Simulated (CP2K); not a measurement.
# CH4Si (SMILES C[SiH]): PM6

Aim: the energy change on altering one bond length of CH4Si at PM6, from 2 runs. 

The results are computed with CP2K 2026.2.

5 further runs of the same task are left out: 1 that didn't finish, 4 set aside as unsound or not needed.

### 1 The structure to begin with

CH4Si has 6 atoms, charge 0, and is taken as a singlet. As SMILES, `C[SiH]`. The coordinates come from a PBE0-D4/def2-TZVP relaxation.

Bond lengths: C1–Si2 1.892 Å, C1–H3 1.097 Å, C1–H4 1.091 Å, C1–H5 1.098 Å, Si2–H6 1.531 Å. Angles: C1–Si2–H6 94.2°, Si2–C1–H3 109.7°, Si2–C1–H4 113.8°, Si2–C1–H5 109.5°, H3–C1–H4 109.1°, H3–C1–H5 105.5°, H4–C1–H5 108.9°.

### 2 The energy at PM6

Contents of molecule.pdb:

```
HETATM    1 C    MOL A   1      -0.094  -0.366  -0.370  1.00  0.00           C
HETATM    2 Si   MOL A   1       0.917   0.210   1.122  1.00  0.00          SI
HETATM    3 H    MOL A   1      -1.157  -0.410  -0.102  1.00  0.00           H
HETATM    4 H    MOL A   1       0.215  -1.336  -0.763  1.00  0.00           H
HETATM    5 H    MOL A   1      -0.024   0.382  -1.171  1.00  0.00           H
HETATM    6 H    MOL A   1       0.142   1.520   1.284  1.00  0.00           H
END
```

Contents of gas.inp:

```
&GLOBAL
  PROJECT_NAME gas
  RUN_TYPE ENERGY
  PRINT_LEVEL MEDIUM
&END

&FORCE_EVAL
  METHOD QS
  &DFT
    ! Quickstep
    &QS
      METHOD PM6
      EPS_DEFAULT 1.0E-10
      &SE
        &COULOMB
          CUTOFF [angstrom] 50
          RC_RANGE [angstrom] 0
        &END
        &EXCHANGE
          CUTOFF [angstrom] 50
          RC_RANGE [angstrom] 0
        &END
      &END
    &END
    &POISSON
      PERIODIC NONE
      POISSON_SOLVER ANALYTIC
    &END
    ! SCF settings
    &SCF
      SCF_GUESS ATOMIC
      EPS_SCF 1.0E-06
      MAX_SCF 100
      ADDED_MOS 8
      &DIAGONALIZATION
        ALGORITHM STANDARD
      &END
      &MIXING
        METHOD DIRECT_P_MIXING
        ALPHA 0.4
      &END
    &END
    &PRINT
      &MOMENTS
        PERIODIC F
        REFERENCE COM
        MAX_MOMENT 1
      &END
      &MO ON
        ENERGIES T
        OCCUPATION_NUMBERS T
        NDIGITS 6
        &EACH
          QS_SCF 0
        &END
        ADD_LAST NUMERIC
      &END
      &HIRSHFELD OFF
      &END
    &END
  &END
  ! structure
  &SUBSYS
    ! vacuum box
    &CELL
      ABC 10.1 10.9 10.5
      PERIODIC NONE
    &END
    &TOPOLOGY
      COORD_FILE_NAME molecule.pdb
      COORD_FILE_FORMAT PDB
      CONN_FILE_FORMAT OFF
      &CENTER_COORDINATES
      &END
    &END
  &END
&END
```

Command:

```
$ OMP_NUM_THREADS=1 cp2k.psmp -i gas.inp -o gas.out
```

What it wrote:

```text
CP2K| version string:                                       CP2K version 2026.2
[...]
 GLOBAL| Method name                                                        CP2K
[...]
 GLOBAL| Run type                                                         ENERGY
[...]
                             - Atoms:                                          6
[...]
                             - Spherical basis functions:                     17
[...]
 Number of electrons:                                                         12
[...]
     1 P_Mix/Diag. 0.40E+00    0.0     0.86438979        -6.0184802113 -6.02E+00
[...]
    17 DIIS/Diag.  0.12E-06    0.0     0.00000026        -9.0901656216 -3.52E-12
  *** SCF run converged in    17 steps ***
  Core-core repulsion energy [eV]:                            357.10966042360411
  Core Hamiltonian energy [eV]:                              -384.65296575355444
  Two-electron integral energy [eV]:                         -439.62536143783120
  Electronic energy [eV]:                                    -604.46564647246998
  Total energy [eV]:                                         -247.35598604886590
  Atomic reference energy [eV]:                               249.76583109273727
  Heat of formation [kcal/mol]:                                55.57235130464765
[...]
 SE_DIPOLE| Moment [Debye]          0.89149672      -0.34132188       0.69069338
 SE_DIPOLE| Derivative [a.u.]       0.00000000       0.00000000       0.00000000
 ENERGY| Total FORCE_EVAL ( QS ) energy [hartree]             -9.090165621593997
[...]
```

Run time: 0.95 s. Hardware: 1 thread of AMD EPYC 9R45 (Zen 5), shared host; peak memory 0.19 GiB.

### 3 The distorted shape at the same level

Contents of molecule.pdb:

```
HETATM    1 C    MOL A   1       1.183  -0.313  -0.692  1.00  0.00           C
HETATM    2 Si   MOL A   1       2.193   0.263   0.801  1.00  0.00          SI
HETATM    3 H    MOL A   1      -1.157  -0.410  -0.102  1.00  0.00           H
HETATM    4 H    MOL A   1       1.491  -1.283  -1.085  1.00  0.00           H
HETATM    5 H    MOL A   1       1.252   0.435  -1.493  1.00  0.00           H
HETATM    6 H    MOL A   1       1.418   1.573   0.962  1.00  0.00           H
END
```

Contents of run.inp:

```
&GLOBAL
   PROJECT_NAME run
   RUN_TYPE ENERGY
   PRINT_LEVEL MEDIUM
&END
&FORCE_EVAL
   METHOD QS
   &DFT
      CHARGE 0
      MULTIPLICITY 1
      &QS
         METHOD PM6
         EPS_DEFAULT 1.0E-10
         &SE
            &COULOMB
               CUTOFF [angstrom] 50
               RC_RANGE [angstrom] 0
            &END
            &EXCHANGE
               CUTOFF [angstrom] 50
               RC_RANGE [angstrom] 0
            &END
         &END
      &END
      # no periodic images
      &POISSON
         PERIODIC NONE
         POISSON_SOLVER ANALYTIC
      &END
      &SCF
         SCF_GUESS ATOMIC
         EPS_SCF 1.0E-06
         MAX_SCF 100
         ADDED_MOS 8
         &DIAGONALIZATION
            ALGORITHM STANDARD
         &END
         &MIXING
            METHOD DIRECT_P_MIXING
            ALPHA 0.4
         &END
      &END
      # extra output
      &PRINT
         &MOMENTS
            PERIODIC F
            REFERENCE COM
            MAX_MOMENT 1
         &END
         &MO ON
            ENERGIES T
            OCCUPATION_NUMBERS T
            NDIGITS 6
            &EACH
               QS_SCF 0
            &END
            ADD_LAST NUMERIC
         &END
         &HIRSHFELD OFF
         &END
      &END
   &END
   &SUBSYS
      &CELL
         ABC [angstrom] 11.4 10.9 10.5
         PERIODIC NONE
      &END
      &TOPOLOGY
         COORD_FILE_NAME molecule.pdb
         COORD_FILE_FORMAT PDB
         CONN_FILE_FORMAT OFF
         &CENTER_COORDINATES
         &END
      &END
   &END
&END
```

Command:

```
$ OMP_NUM_THREADS=1 cp2k.psmp -i run.inp > run.out 2>&1
```

What it wrote:

```text
CP2K| version string:                                       CP2K version 2026.2
[...]
 GLOBAL| Method name                                                        CP2K
[...]
 GLOBAL| Run type                                                         ENERGY
[...]
                             - Atoms:                                          6
[...]
                             - Spherical basis functions:                     17
[...]
 Number of electrons:                                                         12
[...]
     1 P_Mix/Diag. 0.40E+00    0.0     0.86703154        -6.2154159349 -6.22E+00
[...]
    19 DIIS/Diag.  0.19E-06    0.0     0.00000080        -8.8707238792 -4.88E-12
  *** SCF run converged in    19 steps ***
  Core-core repulsion energy [eV]:                            325.58643671385209
  Core Hamiltonian energy [eV]:                              -372.51527019784601
  Two-electron integral energy [eV]:                         -388.91167815739351
  Electronic energy [eV]:                                    -566.97110927654285
  Total energy [eV]:                                         -241.38467256269070
  Atomic reference energy [eV]:                               249.76583109273727
  Heat of formation [kcal/mol]:                               193.27412248194034
[...]
 SE_DIPOLE| Moment [Debye]          2.38579233      -0.12798246       0.88973821
 SE_DIPOLE| Derivative [a.u.]       0.00000000       0.00000000       0.00000000
 ENERGY| Total FORCE_EVAL ( QS ) energy [hartree]             -8.870723879209532
[...]
```

It took 0.95 s on 1 thread of AMD EPYC 9R45 (Zen 5), shared host; peak memory 0.19 GiB.

### 4 Summary of results

Level: PM6.

| quantity | value |
| --- | --- |
| first shape: total energy | -9.09017 Eh |
| first shape: dipole moment | 1.18 D |
| first shape: HOMO energy | -7.54 eV |
| first shape: LUMO energy | -1.54 eV |
| first shape: HOMO–LUMO gap | 6.01 eV |
| first shape: heat of formation | 55.6 kcal/mol |
| distorted shape: total energy | -8.87072 Eh |
| distorted shape: dipole moment | 2.55 D |
| distorted shape: HOMO energy | -7.16 eV |
| distorted shape: LUMO energy | -1.70 eV |
| distorted shape: HOMO–LUMO gap | 5.46 eV |
| distorted shape: heat of formation | 193.3 kcal/mol |
| energy change with the C1–H3 bond stretched from 1.097 to 2.415 Å | 5.971 eV |

**Reading.** One bond (distorted shape) is far stretched, which a spin-restricted single reference describes badly. With the C1–H3 bond stretched from 1.097 to 2.415 Å the energy rises by 5.97 eV (576 kJ/mol). The first shape isn't relaxed at this level, so the change isn't measured from a minimum. A restricted reference can't describe the breaking bond well at this length.
